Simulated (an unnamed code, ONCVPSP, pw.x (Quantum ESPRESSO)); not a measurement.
## radium: does the ONCV potential hold in the solid?

```
Element                 : radium (Ra)
Generator               : ONCVPSP 4.0.1.1 (patched build)
Type                    : optimised norm-conserving Vanderbilt (ONCV)
Functional              : PBE
Relativity              : scalar-relativistic
Frozen core             : [Xe] 4f14 5d10
Valence charge          : 10
Reference configuration : 6s2 6p6 7s2
Partial waves           : 6s+7s: rc 3.25 bohr, ncon 3, nbas 6, qcut 3.6 1/bohr, 2 projectors; 6p: rc 2.75 bohr, ncon 4, nbas 7, qcut 5 1/bohr, 2 projectors, debl 2.7 Ha; d scattering state at 0.32 Ha: rc 3.15 bohr, ncon 3, nbas 7, qcut 2.9 1/bohr, 1 projector
Local potential         : polynomial inside 2.50 bohr (lpopt 5, dvloc0 0 Ha)
Core correction         : Teter function, fcfact 2.75, rcfact 1.8
```

In the d channel the program set the typed energies aside and used 0.050 Ha.

Crystal test: fcc Ra in pw.x 7.5, no spin, 9³ k-points, Fermi–Dirac smearing 0.01 Ry, cutoffs 50/200 Ry. The reference is all-electron LAPW (unnamed code) with the same functional, mesh and smearing; V0 and B0 come from Birch–Murnaghan fits to the pressures at five volumes. Errors are pseudo minus all-electron; Δ is the rms difference of the E(V) curves that follow from these fits, minima aligned, over ±6 % about the mean V0. Mesh and smearing are coarse, so the numbers serve the comparison and aren't converged zero-temperature values; the lattice is a test structure that the element need not adopt.

The all-electron pressure does not pass through zero within these volumes, so pressures are compared.

**Question.** How far does the potential miss the all-electron equation of state?

**Answer.** mean pressure error (GPa): +0.11. This is a poor potential for the solid.

```
V (Å³/atom)  P all-electron (GPa)  P pseudo (GPa)
     64.820                  0.85            0.98
     66.526                  0.60            0.73
     68.232                  0.38            0.49
     69.938                  0.19            0.28
     71.644                  0.01            0.09
```

**Question.** At the middle volume, how do free energy and pressure move when the wave cutoff is lowered (ecutrho kept at four times it)?

**Answer.**

```csv
cutoff (Ry),shift of F (meV/atom),shift of P (GPa)
22,+2.1,-0.06
30,+0.1,-0.00
40,+0.0,-0.00
```

The run at the middle volume (35 k-points, 7 iterations) took about 27 s on one core of a shared host (Neoverse-N1, 64 threads, 124 GiB, load 62).
